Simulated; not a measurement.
A run for the program: R-CCSD(T)/cc-pVTZ on C2H6 (SMILES CC), a point of a torsion scan.

Input:
```yaml
crystal:
  periodic: [false, false, false]
  atoms:
    - {symbol: C, position_ang: [-0.75886160, 0.08104310, -0.01270425]}
    - {symbol: C, position_ang: [0.76264072, -0.04019689, -0.00131142]}
    - {symbol: H, position_ang: [-1.19304805, -0.55386381, -0.78145667]}
    - {symbol: H, position_ang: [-1.07086994, 1.10762599, -0.18162299]}
    - {symbol: H, position_ang: [-1.17257320, -0.24528726, 0.93981331]}
    - {symbol: H, position_ang: [1.21501519, 0.68791846, -0.67049797]}
    - {symbol: H, position_ang: [1.08052012, -1.03691712, -0.29336892]}
    - {symbol: H, position_ang: [1.15168711, 0.15988839, 0.99545514]}
basis:
  gaussian:
    orbitals: cc-pVTZ
magnetization: {spin_polarized: false}
correlation: {method: ccsd_t, electrons: outside_noble_gas}
scf: {lower_state_search: off}
```

The log:

```
Functional definition: HF
[...]
these checks for a lower state are left out or cut short: stability, starts, cluster_reference, orbital_swaps, neighbouring_geometries, increment
integrals: 0.31 GiB planned
788 factors; integrals over basis functions are off by at most 1.1e-3 eV
mean field: 0.25 GiB planned
mean field evaluation 1: about -2154.8581 eV, gradient 2.7e1 eV
mean field evaluation 2: about -2154.8561 eV, gradient 2.7e1 eV
mean field evaluation 4: about -2156.6882 eV, gradient 2.3e0 eV
mean field evaluation 8: about -2156.7089 eV, gradient 3.2e-4 eV
mean field -2156.70886339 eV, -79.2575888597 hartree, gradient 2.3e-6 eV, S^2 0.000000; 0 other end points of the search recorded, 0 dependent functions left out
2 core orbitals not correlated
reference -2156.70886339 eV, -79.2575888597 hartree; 7, 7 occupied and 135, 135 virtual orbitals, 788 factors
second order -10.07007876 eV of doubles, -0.00000000 eV of singles
coupled cluster: 0.83 GiB planned
cycle   1  -10.63481314 eV  change   -5.6e-1 eV  update   5.6e-2
cycle   2  -10.88860149 eV  change   -2.5e-1 eV  update   1.6e-2
cycle   3  -10.91603905 eV  change   -2.7e-2 eV  update   4.9e-3
cycle   4  -10.91600480 eV  change    3.4e-5 eV  update   1.1e-3
cycle   5  -10.91615857 eV  change   -1.5e-4 eV  update   2.6e-4
cycle   6  -10.91619068 eV  change   -3.2e-5 eV  update   7.0e-5
cycle   7  -10.91619769 eV  change   -7.0e-6 eV  update   1.7e-5
perturbative correction -0.36532487 eV, -0.0134254415 hartree
Total energy: -2167.99038595 eV, -79.6721771671 hartree
Checks for a lower state left out: stability, starts, cluster_reference, orbital_swaps, neighbouring_geometries, increment
```

The run converged.

Cost: about 14 core-seconds (a rough figure).
